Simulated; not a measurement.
in.yaml

```yaml
crystal:
  periodic: [false, false, false]
  atoms:
    - {symbol: N, position_ang: [0.000000, 0.000000, 0.000000]}
    - {symbol: S, position_ang: [0.000000, 0.000000, 1.594600]}
basis:
  gaussian: {orbitals: 6-31G}
total_charge: 1
magnetization: {spin_polarized: false, initial_magnetization: 2}
correlation: {active_space: {window: {electrons: 2, orbitals: 7}}}
```

```sh
$ dft run in.yaml --threads 1 --pin off --events-out ev --progress --plain --max-ram 2393MiB
```

Output:

```
272 factors; integrals over basis functions are off by at most 1.6e-4 eV
mean field evaluation 1: about -12278.4081 eV, gradient 2.6e1 eV
mean field evaluation 2: about -12278.5299 eV, gradient 2.6e1 eV
mean field evaluation 4: about -12281.3197 eV, gradient 2.9e0 eV
mean field evaluation 8: about -12281.7834 eV, gradient 1.1e0 eV
mean field evaluation 16: about -12281.8132 eV, gradient 1.4e-3 eV
mean field evaluation 32: about -12282.1306 eV, gradient 1.4e-2 eV
mean field evaluation 64: about -12282.9175 eV, gradient 2.6e-5 eV
mean field evaluation 96: about -12282.9175 eV, gradient 1.2e-2 eV
mean field evaluation 128: about -12282.7974 eV, gradient 1.4e0 eV
mean field evaluation 160: about -12281.3711 eV, gradient 3.2e0 eV
mean field -12282.91754635 eV, -451.3888941677 hartree, gradient 2.5e-6 eV, S^2 2.000000; 12 other end points of the search recorded, 0 dependent functions left out
reference -12282.91754635 eV, -451.3888941677 hartree; 12, 10 occupied and 10, 12 virtual orbitals, 272 factors
state -12282.91936860 eV, -451.3889611344 hartree
Total energy: -12282.91936860 eV, -451.3889611344 hartree
```

Natural occupations: 1.0000 1.0000 0.0000 0.0000 0.0000 0.0000 0.0000.

Ran on 1 thread of Intel Xeon, shared host: 24 s wall, 0.13 GiB peak host memory.
